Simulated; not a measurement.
C2H4O2, charge -1, doublet, at a GFN2-xTB geometry (a state made from the parent by changing its charge; the spin is typed, not shown lowest) (a gas-phase anion, which may not be bound at this level). Base run: R2SCAN/def2-SV(P) run with an electronic-structure code.

Geometry (Å):
```xyz
8

C     -1.3606    -0.3612     0.1122
C      0.0060     0.3094     0.0500
O      0.9623    -0.5161     0.8366
O      0.4733     0.8043    -1.0507
H     -2.1058     0.3096    -0.3184
H     -1.4123    -1.3200    -0.4392
H     -1.6232    -0.5669     1.1527
H      1.7839    -0.4172     0.3448
```
Charge -1, spin multiplicity 2.
Orbitals are unrestricted.
All else is at the program's defaults.
Base energy -228.70319 Eh.

Variants of this job, named by their change:

```csv
change,ΔE vs base (eV),<S^2>
base,0.00,0.755
charge = 0; multiplicity = 1,-0.67,0.000
charge = -2; multiplicity = 1,8.37,0.000
charge = 1; multiplicity = 2; reference = restricted open-shell,9.95,0.750
charge = 0; multiplicity = 3,2.51,2.007
reference = restricted open-shell,0.05,0.750
charge = 1; multiplicity = 2,9.87,0.761
charge = -1; multiplicity = 6,14.05,8.765
charge = -1; multiplicity = 4,5.92,3.760
```

All states are at the same geometry, so the differences are vertical. Another spin state of an ion may lie lower. Anions depend strongly on diffuse functions, and one that lies above the neutral species isn't bound at this level. A row whose <S^2> is well above S(S+1) is a mixture of spin states.
